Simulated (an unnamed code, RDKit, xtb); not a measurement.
# C4H10S2: which of the isomers drawn lies lowest?

A sample of isomers of C4H10S2 is drawn. Aim: find which of them has the lowest free energy at 298.15 K, then its properties. The sample is small against all isomers, and the most stable one of this formula need not be in it.

Plan: many cheap relaxations first (GFN2-xTB), then density-functional screening, relaxation at B3LYP-D3(BJ)/def2-SVP, vibrations (at GFN2-xTB) and a final energy. The numbers are computed, not measured.

### Step 1. Possible bonding patterns

Isomers were taken from a list of plausible structures; this is a sample, not all of them. That gives 7 candidates.

```csv
label,SMILES,spin
c157,C[C@H](S)CCS,singlet
c247,CSC(C)SC,singlet
c259,CSCCCS,singlet
c303,CCSSCC,singlet
c619,CC[C@H](S)CS,singlet
c720,CCSCSC,singlet
c938,SCCCCS,singlet
```

Candidates are built by distance geometry, with a force field where one applies, in up to four conformers (letters a to d).

### Step 2. Search with GFN2-xTB

All 28 starts are relaxed the same way. One of them, c938a (taken from a list of plausible isomers, embedded by distance geometry and MMFF94), in full:

The input, start.xyz:

```xyz
16
c938a
C      0.106107     1.679944    -1.785489
C     -0.857416     0.887572    -0.909466
C     -0.192730    -0.130063     0.065537
C     -1.241246    -0.903326     0.819701
S      1.108451     2.815031    -0.795430
S     -0.495210    -2.054330     1.959855
H      0.068885     3.603786    -0.330769
H      0.761629     0.972532    -2.309833
H     -0.437871     2.254051    -2.516671
H     -1.550113     1.551957    -0.292120
H     -1.557752     0.319626    -1.570319
H      0.446690     0.496045     0.794640
H      0.458770    -0.739259    -0.516180
H     -1.932730    -0.255860     1.410681
H     -1.886741    -1.504981     0.118176
H      0.212860    -2.798187     1.052466
```

Launch:

```
$ xtb start.xyz --gfn 2 --opt
```

What it wrote (excerpt; [...] marks lines left out):

```text
* xtb version 6.7.1
[...]
          :  # basis functions                  46          :
[...]
          :  # electrons                        38          :
[...]
          :  Hamiltonian                  GFN2-xTB          :
[...]
          :  net charge                          0          :
          :  unpaired electrons                  0          :
[...]
   *** convergence criteria satisfied after 10 iterations ***
[...]
   *** GEOMETRY OPTIMIZATION CONVERGED AFTER 11 ITERATIONS ***
[...]
   *** convergence criteria satisfied after 3 iterations ***
[...]
         ::                     SUMMARY                     ::
         :::::::::::::::::::::::::::::::::::::::::::::::::::::
         :: total energy             -20.148994810640 Eh    ::
         :: gradient norm              0.000419503836 Eh/a0 ::
         :: HOMO-LUMO gap              4.450088169139 eV    ::
         ::.................................................::
         :: SCC energy               -20.356835420616 Eh    ::
         :: -> isotropic ES            0.009306833932 Eh    ::
         :: -> anisotropic ES          0.002077786168 Eh    ::
         :: -> anisotropic XC          0.013544152149 Eh    ::
         :: -> dispersion             -0.010705380743 Eh    ::
         :: repulsion energy           0.207840609976 Eh    ::
         :: add. restraining           0.000000000000 Eh    ::
         :: total charge               0.000000000000 e     ::
         :::::::::::::::::::::::::::::::::::::::::::::::::::::
[...]
        19        2.0000           -0.3722213             -10.1287 (HOMO)
        20                         -0.2086836              -5.6786 (LUMO)
[...]
     #   Z          covCN         q      C6AA      α(0)
     1   6          3.795     0.002    20.560     6.457
     2   6          3.826    -0.056    21.555     6.606
     3   6          3.830    -0.057    21.581     6.610
     4   6          3.796     0.003    20.540     6.454
     5  16          1.916    -0.286   153.408    20.846
     6  16          1.920    -0.288   153.492    20.852
     7   1          0.923     0.158     1.337     1.808
     8   1          0.925     0.053     2.286     2.365
     9   1          0.925     0.045     2.379     2.412
    10   1          0.924     0.039     2.459     2.453
    11   1          0.924     0.037     2.483     2.464
    12   1          0.924     0.061     2.183     2.311
    13   1          0.924     0.038     2.478     2.462
    14   1          0.925     0.051     2.311     2.377
[...]
     #   Z sym  total        # sym  WBO       # sym  WBO       # sym  WBO
 ---------------------------------------------------------------------------
     1   6      3.975 --     2      1.012     5      0.994     9      0.977
                             8      0.973
     2   6      3.996 --     1      1.012     3      1.002    10      0.975
                            11      0.969
     3   6      3.994 --     4      1.013     2      1.002    13      0.975
                            12      0.973
     4   6      3.977 --     3      1.013     6      0.994    15      0.977
                            14      0.974
     5  16      2.015 --     1      0.994     7      0.964
     6  16      2.008 --     4      0.994    16      0.963
     7   1      0.975 --     5      0.964
     8   1      0.997 --     1      0.973
     9   1      0.997 --     1      0.977
[...]
molecular dipole:
                 x           y           z       tot (Debye)
 q only:       -0.569       0.048      -0.741
   full:       -0.902       0.060      -1.162       3.741
molecular quadrupole (traceless):
[...]
          | TOTAL ENERGY              -20.148994810640 Eh   |
          | GRADIENT NORM               0.000419503836 Eh/α |
          | HOMO-LUMO GAP               4.450088169139 eV   |
           -------------------------------------------------
[...]
```

### Step 3. The minima found

28 of the 28 relaxations converged; 1 ended on a minimum already found. 27 distinct structures remain, the lowest 22 here:

```csv
label,start,SMILES after,spin,energy (kcal/mol)
c303a,drawn,CCSSCC,singlet,0.0
c303b,drawn,CCSSCC,singlet,0.4
c303c,drawn,CCSSCC,singlet,1.4
c303d,drawn,CCSSCC,singlet,1.8
c157a,drawn,C[C@H](S)CCS,singlet,11.9
c157b,drawn,C[C@H](S)CCS,singlet,12.0
c157c,drawn,C[C@H](S)CCS,singlet,12.5
c619a,drawn,CC[C@H](S)CS,singlet,12.7
c619c,drawn,CC[C@H](S)CS,singlet,12.7
c619b,drawn,CC[C@H](S)CS,singlet,14.0
c619d,drawn,CC[C@H](S)CS,singlet,14.2
c938a,drawn,SCCCCS,singlet,14.3
c938b,drawn,SCCCCS,singlet,14.3
c938c,drawn,SCCCCS,singlet,14.4
c157d,drawn,C[C@H](S)CCS,singlet,14.9
c938d,drawn,SCCCCS,singlet,16.0
c259a,drawn,CSCCCS,singlet,17.5
c259b,drawn,CSCCCS,singlet,17.8
c259c,drawn,CSCCCS,singlet,18.2
c259d,drawn,CSCCCS,singlet,18.7
c247b,drawn,CSC(C)SC,singlet,18.8
c720a,drawn,CCSCSC,singlet,19.2
```

### Step 4. Second filter: single points

A choice of the minima (the low ones first, few conformers of a pattern, up to a cap) and the lowest that fell apart get a single point at r2SCAN-D4/def2-SVP on the tight-binding geometry, and one at HF/STO-3G for comparison. The lowest singlets are also tried as triplets at the same geometry (label ending in t). Within 60 kcal/mol but not screened, among others: c303c, c303d, c157c, c619b, c619d, c938c, c157d, c938d, c259c, c259d and 3 more. The first, c303a:

The input, input.yaml:

```yaml
crystal:
  periodic: [false, false, false]
  atoms:
    - {symbol: C, position_ang: [-0.537789, -3.734952, 1.037101]}
    - {symbol: C, position_ang: [-0.402087, -2.673979, -0.033907]}
    - {symbol: C, position_ang: [1.793245, 0.238894, 1.022383]}
    - {symbol: C, position_ang: [1.316321, 1.568368, 0.478425]}
    - {symbol: S, position_ang: [-0.911243, -1.018349, 0.574142]}
    - {symbol: S, position_ang: [0.485018, -0.616360, 1.985483]}
    - {symbol: H, position_ang: [-1.570878, -3.807590, 1.369225]}
    - {symbol: H, position_ang: [0.084321, -3.486648, 1.895533]}
    - {symbol: H, position_ang: [-0.224580, -4.701453, 0.647176]}
    - {symbol: H, position_ang: [-1.065619, -2.862700, -0.876824]}
    - {symbol: H, position_ang: [0.623179, -2.593528, -0.395750]}
    - {symbol: H, position_ang: [2.608069, 0.362114, 1.734776]}
    - {symbol: H, position_ang: [2.112027, -0.433075, 0.225647]}
    - {symbol: H, position_ang: [2.112601, 2.047222, -0.088249]}
    - {symbol: H, position_ang: [0.459997, 1.422106, -0.178017]}
    - {symbol: H, position_ang: [1.018957, 2.225635, 1.292389]}
basis:
  gaussian:
    orbitals: def2-SVP
hamiltonian:
  xc: {name: r2SCAN}
  dispersion: d4
scf:
  lower_state_search: "off"
```

Launch:

```
$ dft run input.yaml --threads 4 --pin off --max-ram 8700MiB --events-out events.jsonl --progress --plain --runs-dir runs
```

What it wrote (excerpt; [...] marks lines left out):

```text
Warning: RAYON_NUM_THREADS=4 ignored (pool sized by the plan → 4); use --threads N
Functional definition: r2SCAN
  name "r2SCAN"
[...]
1622 factors; their error is unknown
[...]
mean field -25968.21258338 eV, -954.3142105527 hartree, gradient 1.9e-6 eV, S^2 0.000000; 0 other end points of the search recorded, 0 dependent functions left out
reference -25968.21259488 eV, -954.3142109752 hartree; 33, 33 occupied and 109, 109 virtual orbitals, 1622 factors
Total energy: -25968.31643912 eV, -954.3180271806 hartree
Checks for a lower state left out: stability, starts, cluster_reference, orbital_swaps, neighbouring_geometries, increment
```

It took 2.1 s on 4 threads of Arm Neoverse V1, shared host; peak memory 0.19 GiB.

Relative energies in kcal/mol, each column from its lowest structure that stays in one piece:

```csv
label,SMILES,spin,GFN2-xTB,HF/STO-3G,r2SCAN-D4/def2-SVP
c303a,CCSSCC,singlet,0.0,0.0,0.0
c303b,CCSSCC,singlet,0.4,0.7,0.3
c157b,C[C@H](S)CCS,singlet,12.0,12.0,2.6
c619a,CC[C@H](S)CS,singlet,12.7,12.3,2.7
c619c,CC[C@H](S)CS,singlet,12.7,12.2,3.9
c157a,C[C@H](S)CCS,singlet,11.9,11.1,4.1
c938b,SCCCCS,singlet,14.3,11.8,6.2
c938a,SCCCCS,singlet,14.3,10.8,6.3
c247b,CSC(C)SC,singlet,18.8,4.0,6.4
c720a,CCSCSC,singlet,19.2,2.7,7.3
c720b,CCSCSC,singlet,20.2,2.6,7.8
c259a,CSCCCS,singlet,17.5,7.8,8.5
c247c,CSC(C)SC,singlet,21.8,4.8,8.7
c259b,CSCCCS,singlet,17.8,7.4,8.8
c303at,CCSSCC,triplet,–,–,103.0
c157bt,C[C@H](S)CCS,triplet,–,–,126.6
```

Measured from c303a, GFN2-xTB misplaces c247c by 13 kcal/mol against r2SCAN-D4/def2-SVP, so minima dropped on its energies alone could hide the lowest isomer.

### Step 5. Refinement at B3LYP-D3(BJ)/def2-SVP

7 candidates are relaxed at B3LYP-D3(BJ)/def2-SVP (chosen among the lowest in one piece, one conformer a pattern). The first, c303a:

Changes to input.yaml since step 4:

```diff
@@ -23,5 +23,7 @@
 hamiltonian:
-  xc: {name: r2SCAN}
-  dispersion: d4
+  xc: {name: B3LYP}
+  dispersion: d3bj
 scf:
-  lower_state_search: "off"
+  lower_state_search: off
+relax:
+  f_tol: 0.006
```

Launch:

```
$ dft run input.yaml --threads 4 --pin off --max-ram 8700MiB --events-out events.jsonl --progress --plain --runs-dir runs
```

What it wrote (excerpt; [...] marks lines left out):

```text
Warning: RAYON_NUM_THREADS=4 ignored (pool sized by the plan → 4); use --threads N
[...]
Functional definition: B3LYP
  name "B3LYP"
[...]
1562 factors; integrals over basis functions are off by at most 3.1e-4 eV
[...]
mean field -25973.35873651 eV, -954.5033281918 hartree, gradient 4.1e-6 eV, S^2 0.000000; 0 other end points of the search recorded, 0 dependent functions left out
[...]
reference -25973.35900752 eV, -954.5033381511 hartree; 33, 33 occupied and 109, 109 virtual orbitals, 1562 factors
relax step   1: F+E_penalty+E_count = -25974.09658046 eV  Δ(F+E_penalty+E_count) = +0.000e0 eV  max|allowed force component| = 8.310e-1 eV/Å  Δτ_max = 0.0000 Å  (15 SCF iters, accepted)
[...]
relax step   3: F+E_penalty+E_count = -25974.17281938 eV  Δ(F+E_penalty+E_count) = -4.499e-3 eV  max|allowed force component| = 3.719e-2 eV/Å  Δτ_max = 0.0333 Å  (19 SCF iters, accepted)
[...]
Atom 7 at     0.176309    -3.516468     1.855614 Å, force    -0.000062     0.000068    -0.000040 eV/Å
Atom 8 at    -0.146213    -4.696559     0.557575 Å, force    -0.000054     0.000030     0.000020 eV/Å
Atom 9 at    -1.149398    -2.817954    -0.851249 Å, force    -0.000157    -0.000081    -0.000230 eV/Å
Atom 10 at     0.548548    -2.501235    -0.450733 Å, force     0.000265     0.000163    -0.000012 eV/Å
Atom 11 at     2.561786     0.373203     1.821129 Å, force     0.000177    -0.000049     0.000253 eV/Å
Atom 12 at     2.115318    -0.494975     0.341037 Å, force     0.000031    -0.000205    -0.000254 eV/Å
Atom 13 at     2.192935     1.971903    -0.135492 Å, force    -0.000028     0.000091     0.000018 eV/Å
Atom 14 at     0.511418     1.390223    -0.260730 Å, force    -0.000005    -0.000021     0.000064 eV/Å
Atom 15 at     1.034947     2.281977     1.191444 Å, force     0.000038     0.000035    -0.000030 eV/Å
Dipole moment:     0.296295    -0.130505    -0.255675 e Å
Checks for a lower state left out: stability, starts, cluster_reference, orbital_swaps, neighbouring_geometries, increment
```

It took 19 s on 4 threads of Arm Neoverse V1, shared host; peak memory 0.37 GiB.

Energy change by step (eV): 0.0000, -0.0717, -0.0762, -0.0771, -0.0774, -0.0776, -0.0777, -0.0777, -0.0777.

After the run. Bond lengths: C1–C2 1.520 Å, C3–C4 1.520 Å, C2–S5 1.842 Å, C3–S6 1.842 Å, S5–S6 2.083 Å, C1–H7 1.101 Å, C1–H8 1.101 Å, C1–H9 1.103 Å, C2–H10 1.103 Å, C2–H11 1.101 Å, C3–H12 1.103 Å, C3–H13 1.101 Å, C4–H14 1.103 Å, C4–H15 1.101 Å, C4–H16 1.101 Å. Some angles: C1–C2–S5 114.2°, C4–C3–S6 114.2°, C2–S5–S6 102.6°, C3–S6–S5 102.6°, C1–C2–H10 111.7°, C1–C2–H11 111.8°, S5–C2–H10 103.1°, S5–C2–H11 108.4°, C2–C1–H7 111.1°, C2–C1–H8 110.4°.

### Step 6. The relaxed candidates

```csv
label,spin,r2SCAN-D4/def2-SVP (kcal/mol),"B3LYP-D3(BJ)/def2-SVP, relaxed (kcal/mol)",time
c303a,singlet,0.0,0.0,19 s
c157b,singlet,2.6,2.7,20 s
c619a,singlet,2.7,3.0,16 s
c938b,singlet,6.2,6.3,18 s
c247b,singlet,6.4,6.7,15 s
c720a,singlet,7.3,7.2,23 s
c259a,singlet,8.5,8.5,17 s
```

c303a: Bond lengths: C1–C2 1.520 Å, C3–C4 1.520 Å, C2–S5 1.842 Å, C3–S6 1.842 Å, S5–S6 2.083 Å, C1–H7 1.101 Å, C1–H8 1.101 Å, C1–H9 1.103 Å, C2–H10 1.103 Å, C2–H11 1.101 Å, C3–H12 1.103 Å, C3–H13 1.101 Å, C4–H14 1.103 Å, C4–H15 1.101 Å, C4–H16 1.101 Å. Some angles: C1–C2–S5 114.2°, C4–C3–S6 114.2°, C2–S5–S6 102.6°, C3–S6–S5 102.6°, C1–C2–H10 111.7°, C1–C2–H11 111.8°, S5–C2–H10 103.1°, S5–C2–H11 108.4°, C2–C1–H7 111.1°, C2–C1–H8 110.4°.

c157b: Bond lengths: C1–C2 1.526 Å, C2–C3 1.531 Å, C3–C4 1.527 Å, C2–S5 1.849 Å, C4–S6 1.838 Å, C1–H7 1.102 Å, C1–H8 1.103 Å, C1–H9 1.099 Å, C2–H10 1.102 Å, S5–H11 1.355 Å, C3–H12 1.106 Å, C3–H13 1.104 Å, C4–H14 1.100 Å, C4–H15 1.098 Å, S6–H16 1.353 Å. Some angles: C1–C2–C3 112.2°, C1–C2–S5 111.9°, C3–C2–S5 112.9°, C2–C3–C4 116.1°, C3–C4–S6 114.9°, C1–C2–H10 109.3°, C3–C2–H10 108.0°, S5–C2–H10 102.0°, C2–C1–H7 111.0°, C2–C1–H8 110.4°.

c619a: Bond lengths: C1–C2 1.526 Å, C2–C3 1.532 Å, C3–C4 1.534 Å, C3–S5 1.848 Å, C4–S6 1.835 Å, C1–H7 1.100 Å, C1–H8 1.101 Å, C1–H9 1.103 Å, C2–H10 1.106 Å, C2–H11 1.103 Å, C3–H12 1.105 Å, S5–H13 1.354 Å, C4–H14 1.099 Å, C4–H15 1.102 Å, S6–H16 1.353 Å. Some angles: C1–C2–C3 114.8°, C2–C3–C4 113.3°, C2–C3–S5 113.3°, C4–C3–S5 111.8°, C3–C4–S6 115.9°, C1–C2–H10 109.6°, C1–C2–H11 110.6°, C3–C2–H10 107.2°, C3–C2–H11 108.5°, C2–C1–H7 111.0°.

c938b: Bond lengths: C1–C2 1.526 Å, C2–C3 1.533 Å, C3–C4 1.531 Å, C1–S5 1.835 Å, C4–S6 1.838 Å, S5–H7 1.353 Å, C1–H8 1.102 Å, C1–H9 1.100 Å, C2–H10 1.102 Å, C2–H11 1.102 Å, C3–H12 1.104 Å, C3–H13 1.106 Å, C4–H14 1.100 Å, C4–H15 1.101 Å, S6–H16 1.354 Å. Some angles: C1–C2–C3 113.8°, C2–C1–S5 114.0°, C2–C3–C4 115.9°, C3–C4–S6 115.3°, C1–C2–H10 108.8°, C1–C2–H11 108.9°, C3–C2–H10 109.1°, C3–C2–H11 109.3°, C2–C1–H8 110.9°, C2–C1–H9 111.5°.

### Step 7. Vibrations and thermal terms

The lowest few in one piece go on as finalists. In this search the thermal terms come from GFN2-xTB at its own nearest minimum. The first, c303a:

The input, start.xyz:

```xyz
16
c303a
C     -0.487556    -3.750354     1.009309
C     -0.454984    -2.627608    -0.015221
C      1.753096     0.232963     1.083745
C      1.350040     1.547349     0.434736
S     -1.018461    -0.998057     0.631752
S      0.418836    -0.560761     2.074330
H     -1.505082    -3.897942     1.402286
H      0.176309    -3.516468     1.855614
H     -0.146213    -4.696559     0.557575
H     -1.149398    -2.817954    -0.851249
H      0.548548    -2.501235    -0.450733
H      2.561786     0.373203     1.821129
H      2.115318    -0.494975     0.341037
H      2.192935     1.971903    -0.135492
H      0.511418     1.390223    -0.260730
H      1.034947     2.281977     1.191444
```

Launch:

```
$ xtb start.xyz --gfn 2 --ohess tight
```

What it wrote (excerpt; [...] marks lines left out):

```text
* xtb version 6.7.1
[...]
          :  # basis functions                  46          :
[...]
          :  # electrons                        38          :
[...]
          :  Hamiltonian                  GFN2-xTB          :
[...]
          :  net charge                          0          :
          :  unpaired electrons                  0          :
[...]
   *** convergence criteria satisfied after 10 iterations ***
[...]
   *** GEOMETRY OPTIMIZATION CONVERGED AFTER 25 ITERATIONS ***
[...]
   *** convergence criteria satisfied after 3 iterations ***
[...]
         ::                     SUMMARY                     ::
         :::::::::::::::::::::::::::::::::::::::::::::::::::::
         :: total energy             -20.171724990387 Eh    ::
         :: gradient norm              0.000093672726 Eh/a0 ::
         :: HOMO-LUMO gap              3.713478097422 eV    ::
         ::.................................................::
         :: SCC energy               -20.391532129811 Eh    ::
         :: -> isotropic ES            0.004551409589 Eh    ::
         :: -> anisotropic ES          0.001577664792 Eh    ::
         :: -> anisotropic XC          0.015307844337 Eh    ::
         :: -> dispersion             -0.011506120062 Eh    ::
         :: repulsion energy           0.219807139424 Eh    ::
         :: add. restraining           0.000000000000 Eh    ::
         :: total charge              -0.000000000000 e     ::
         :::::::::::::::::::::::::::::::::::::::::::::::::::::
[...]
        19        2.0000           -0.3736828             -10.1684 (HOMO)
        20                         -0.2372150              -6.4549 (LUMO)
[...]
molecular dipole:
                 x           y           z       tot (Debye)
 q only:        0.450      -0.198      -0.388
   full:        0.727      -0.320      -0.627       2.573
molecular quadrupole (traceless):
[...]
          | TOTAL ENERGY              -20.171724990387 Eh   |
          | TOTAL ENTHALPY            -20.029329551780 Eh   |
          | TOTAL FREE ENERGY         -20.073255541644 Eh   |
          | GRADIENT NORM               0.000093664179 Eh/α |
[...]
```

### Step 8. Zero-point energy and free-energy terms

As xtb prints them, at 298.15 K, with its own treatment of low modes:

```csv
label,SMILES,spin,lowest mode (cm⁻¹),zero-point (kcal/mol),G − E (kcal/mol)
c303a,CCSSCC,singlet,43,83.0,61.8
c157b,C[C@H](S)CCS,singlet,39,80.2,59.1
c619a,CC[C@H](S)CS,singlet,74,80.2,59.0
c938b,SCCCCS,singlet,38,80.4,59.0
c247b,CSC(C)SC,singlet,66,81.8,60.2
c720a,CCSCSC,singlet,46,82.1,60.4
c259a,CSCCCS,singlet,33,81.1,59.4
```

### Step 9. Last filter: a higher level

Single points at CCSD(T)/def2-SVP + MP2/def2-TZVPP - MP2/def2-SVP on the refined geometries decide the order.

c303a, CCSD(T)/def2-SVP:

The input, input.yaml:

```yaml
basis:
  gaussian:
    orbitals: def2-SVP
crystal:
  periodic: [false, false, false]
  atoms:
    - symbol: C
      position_ang: [-0.487556, -3.750354, 1.009309]
    - symbol: C
      position_ang: [-0.454984, -2.627608, -0.015221]
    - symbol: C
      position_ang: [1.753096, 0.232963, 1.083745]
    - symbol: C
      position_ang: [1.350040, 1.547349, 0.434736]
    - symbol: S
      position_ang: [-1.018461, -0.998057, 0.631752]
    - symbol: S
      position_ang: [0.418836, -0.560761, 2.074330]
    - symbol: H
      position_ang: [-1.505082, -3.897942, 1.402286]
    - symbol: H
      position_ang: [0.176309, -3.516468, 1.855614]
    - symbol: H
      position_ang: [-0.146213, -4.696559, 0.557575]
    - symbol: H
      position_ang: [-1.149398, -2.817954, -0.851249]
    - symbol: H
      position_ang: [0.548548, -2.501235, -0.450733]
    - symbol: H
      position_ang: [2.561786, 0.373203, 1.821129]
    - symbol: H
      position_ang: [2.115318, -0.494975, 0.341037]
    - symbol: H
      position_ang: [2.192935, 1.971903, -0.135492]
    - symbol: H
      position_ang: [0.511418, 1.390223, -0.260730]
    - symbol: H
      position_ang: [1.034947, 2.281977, 1.191444]
correlation:
  method: ccsd_t
  frozen_orbitals: {H: 0, S: 5, C: 1}
```

Launch:

```
$ dft run input.yaml --threads 4 --pin off --max-ram 8700MiB --events-out events.jsonl --progress --plain --runs-dir runs
```

What it wrote (excerpt; [...] marks lines left out):

```text
Warning: RAYON_NUM_THREADS=4 ignored (pool sized by the plan → 4); use --threads N
Functional definition: HF
  name "HF"
[...]
1427 factors; integrals over basis functions are off by at most 1.4e-3 eV
[...]
mean field -25904.95858152 eV, -951.9896688594 hartree, gradient 2.2e-6 eV, S^2 0.000000; 0 other end points of the search recorded, 0 dependent functions left out
14 core orbitals not correlated: weight in the atoms' cores, before any rotation towards them, 1.000 or more for the frozen orbitals, at most 0.000 for the correlated occupied ones
reference -25904.95858152 eV, -951.9896688594 hartree; 19, 19 occupied and 109, 109 virtual orbitals, 1427 factors
second order -22.94024876 eV of doubles, -0.00000000 eV of singles
cycle   1  -24.38227460 eV  change    -1.4e0 eV  update   1.0e-1
[...]
cycle   9  -25.15523154 eV  change    1.8e-5 eV  update   1.7e-5
perturbative correction -0.80469691 eV, -0.0295720660 hartree
Total energy: -25930.91850997 eV, -952.9436786336 hartree
```

Wall time 23 s (4 threads of Arm Neoverse V1, shared host); peak memory 1.1 GiB.

(Part 1 of 2 ends here.)
